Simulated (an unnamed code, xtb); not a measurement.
Stretching the Si1–H2 bond in SiH4 (SMILES [SiH4]) (multiplicity 1 held, fragments rigid). Energies count from the point at 1.480 Å.
Geometry at that point (charge 0, multiplicity 1):
| atom | x (Å) | y (Å) | z (Å) |
|---|---|---|---|
| Si | 0.0000 | 0.0000 | 0.0000 |
| H | -0.1836 | -1.1463 | -0.9184 |
| H | -0.7386 | 1.1725 | -0.5205 |
| H | 1.4402 | 0.3279 | 0.0981 |
| H | -0.5179 | -0.3540 | 1.3408 |

U- levels take the lowest unrestricted solution at each point, which mixes spins at long bonds. Active spaces are followed from a long bond inwards. Curves can end on different states.

Correlated levels freeze the cores.

Run with the unnamed code (Gaussian basis) for Hartree–Fock, density functionals and correlated methods; xtb for the GFN methods.  The GFN methods have no spin term and hold the electronic entropy of 300 K.

Energies in kJ/mol.

```
R (Å)  GFN2-xTB  U-CCSD(T)/cc-pV(D+d)Z  FIC-NEVPT4(SD) on CASSCF(2,2)/cc-pV(D+d)Z  FIC-MRCISD on CASSCF(2,2)/cc-pV(D+d)Z  FIC-MRCISD+Q on CASSCF(2,2)/cc-pV(D+d)Z
-----  --------  ---------------------  -----------------------------------------  -------------------------------------  ---------------------------------------
1.184       154                    127                                        127                                    127                                      126
1.332        21                     26                                         26                                     26                                       26
1.480         0                      0                                          0                                      0                                        0
1.628        17                     15                                         14                                     15                                       15
1.776        47                     51                                         50                                     50                                       51
1.998       102                    119                                        117                                    117                                      119
2.220       161                    188                                        185                                    185                                      187
2.590       253                    284                                        277                                    277                                      279
2.961       326                    346                                        334                                    334                                      336
3.405       384                    378                                        367                                    367                                      369
3.997       421                    385                                        381                                    381                                      383
4.737       433                    386                                        384                                    384                                      386
```

Doubts at one or more of the structures used: a spin-contaminated determinant (U-CCSD(T)/cc-pV(D+d)Z); T1 above 0.05 (U-CCSD(T)/cc-pV(D+d)Z).

The unnamed code is a first-principles code.
